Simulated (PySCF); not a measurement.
These 4 structures share the formula C4H12N2. The calculation used PBE0-D3(BJ)/def2-SVP geometry optimisation, gas phase (PySCF 2.14.0). Energies are electronic, without zero-point or thermal terms, for one conformer each. No frequencies were run at this level. Point groups hold within 0.08 Å.

Problem. Order them by energy at this level, lowest first, and give relative energies in kJ/mol.
A. `[CH3:1][NH:2][C@@H:3]([CH3:4])[CH2:5][NH2:6]` with C1–N2–C3–C4 73°, N2–C3–C5–N6 60°, C3–C5–N6–H -50° and -167°
B. `[CH3:1][CH2:2][C@H:3]([NH2:4])[CH2:5][NH2:6]` with C1–C2–C3–N4 -55°, C2–C3–N4–H -46° and 70°, C2–C3–C5–N6 72°, C3–C5–N6–H 77° and -167° (1,2-butanediamine)
C. `[CH3:1][CH2:2][NH:3][CH2:4][CH2:5][NH2:6]` with C1–C2–N3–C4 179°, C2–N3–C4–C5 81°, N3–C4–C5–N6 55°, C4–C5–N6–H 67° and -46° (N-ethylethylenediamine)
D. `[CH3:1][N:2]([CH3:3])[CH2:4][CH2:5][NH2:6]` with C1–N2–C4–C5 -159°, N2–C4–C5–N6 56°, C4–C5–N6–H 66° and -47°

Solution. B (0.0), A (19.5), C (21.7), D (44.1).

Neighbours about 10 kJ/mol apart or less (CN[C@@H](C)CN and CCNCCN) can change places with a better method, another conformer or zero-point energy.

```
       SMILES      E (Eh)  E rel (kJ/mol)  dipole (D)  point group     A, B, C (MHz)
 CC[C@H](N)CN  -268.64350             0.0        0.21           C1  5811, 2169, 1907
CN[C@@H](C)CN  -268.63606            19.5        1.72           C1  4514, 2620, 1815
       CCNCCN  -268.63525            21.7        2.25           C1  6971, 1730, 1591
     CN(C)CCN  -268.62669            44.1        1.77           C1  5762, 2168, 1988
```

Problem. How do the relative energies change in single points at PBE0/pcSseg-1 (no added dispersion term) on the same geometries?

Solution. 
```csv
SMILES,PBE0-D3(BJ)/def2-SVP (kJ/mol),PBE0/pcSseg-1 (kJ/mol),shift
CC[C@H](N)CN,0.0,0.0,0.0
CN[C@@H](C)CN,19.5,20.2,+0.7
CCNCCN,21.7,20.8,-0.9
CN(C)CCN,44.1,44.6,+0.5
```

Each column counts from its own lowest isomer. The order is unchanged; the largest shift is 0.9 kJ/mol.

Wall time of the runs with 18 atoms in the input: PBE0/pcSseg-1 NMR shielding (4 runs), 13 to 18 s each; PBE0-D3(BJ)/def2-SVP geometry optimisation (4 runs), 32 to 44 s each. They ran on one thread (processor not recorded). Each time covers all that its run computed.
